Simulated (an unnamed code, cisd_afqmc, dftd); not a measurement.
Species: C$_{2}$H$_{3}$O, charge 0, doublet. C2H3O (SMILES C[C]=O, doublet).
B3LYP-D3(BJ)/def2-TZVP minimum from the unnamed code:
```
C
H 1 1.0907
H 1 1.0907 2 107.26
H 1 1.0931 2 110.55 3 120.60
C 1 1.5066 2 108.57 3 -117.14
O 5 1.1781 1 128.79 2 -121.85
```
Charge 0, spin multiplicity 2.

Property: enthalpy of formation at 298 K (by atomisation, with harmonic B3LYP-D3(BJ) thermal terms and the atoms' measured values of the G2/97 table; no spin-orbit terms), in kcal/mol. UHF or UKS for unpaired electrons; spin-orbit terms are left out. Correlated methods leave the cores frozen. Rows without X2C or -DK are non-relativistic. AFQMC is phaseless with a CISD trial state; ± is one standard error, without the phaseless bias. Outlying blocks are dropped, and bars are widened where a walk drifts. Over all cases where full CI ran beside it in this data, AFQMC minus full CI had a median of +0.1 mEh and passed +0.4 mEh in a tenth of the cases. CBS(X,Y): correlation extrapolated as X^-3, Hartree-Fock from the larger set. A bracket is a step between two methods taken in the basis named. The functionals are non-relativistic, so their misses hold any scalar relativity. Double hybrids freeze cores in their MP2 part. '+ core + X2C': CCSD(T) terms for core correlation (cc-pwCVTZ) and scalar relativity (cc-pVTZ-DK). For partners of very few electrons the exact lower level stands in for a higher one.

Measured: -2.3 kcal/mol, -9.7 kJ/mol (Active Thermochemical Tables 1.112 (ions: stationary electron), as tabulated in the package chemicals); atomic spin-orbit terms, which the calculations lack, would raise the computed values.

```
level                                                                                   program  enthalpy of formation at 298 K (kcal/mol)  error against that value
--------------------------------------------------------------------------  -------------------  -----------------------------------------  ------------------------
HF/aug-cc-pVDZ                                                                          unnamed                                      170.8                     173.1
HF/cc-pVDZ                                                                              unnamed                                      172.5                     174.8
HF/cc-pVTZ                                                                              unnamed                                      164.0                     166.3
r2SCAN-D4/def2-TZVPD                                                            unnamed + dftd4                                       -7.5                      -5.2
PBE0-D4/def2-TZVPD                                                              unnamed + dftd4                                       -7.5                      -5.2
wB97X-V/def2-TZVPD                                                                      unnamed                                       -3.4                      -1.1
B2PLYP/def2-TZVPD                                                                       unnamed                                        1.4                       3.7
MP2/cc-pVQZ                                                                             unnamed                                       -8.8                      -6.5
CCSD/aug-cc-pVTZ                                                                        unnamed                                       22.1                      24.4
CCSD(T)/CBS(cc-pVTZ,cc-pVQZ)                                                            unnamed                                       -0.6                       1.7
CCSD(T)/CBS(cc-pVTZ,cc-pVQZ) + core + X2C                                               unnamed                                       -2.5                      -0.2
CCSDT(Q)/cc-pVDZ                                                                        unnamed                                       41.3                      43.6
AFQMC/CISD/cc-pVDZ                                                                   cisd_afqmc                                 41.4 ± 0.3                      43.7
AFQMC/CISD/cc-pVTZ                                                                   cisd_afqmc                                 13.4 ± 0.3                      15.7
CCSD(T)/CBS(cc-pVTZ,cc-pVQZ) + [AFQMC/CISD - CCSD(T)]/cc-pVTZ + core + X2C  unnamed + cisd_afqmc                                 -3.2 ± 0.3                      -0.9
CCSD(T)/CBS(cc-pVTZ,cc-pVQZ) + [CCSDT(Q) - CCSD(T)]/cc-pVDZ + core + X2C                unnamed                                       -3.4                      -1.1
```
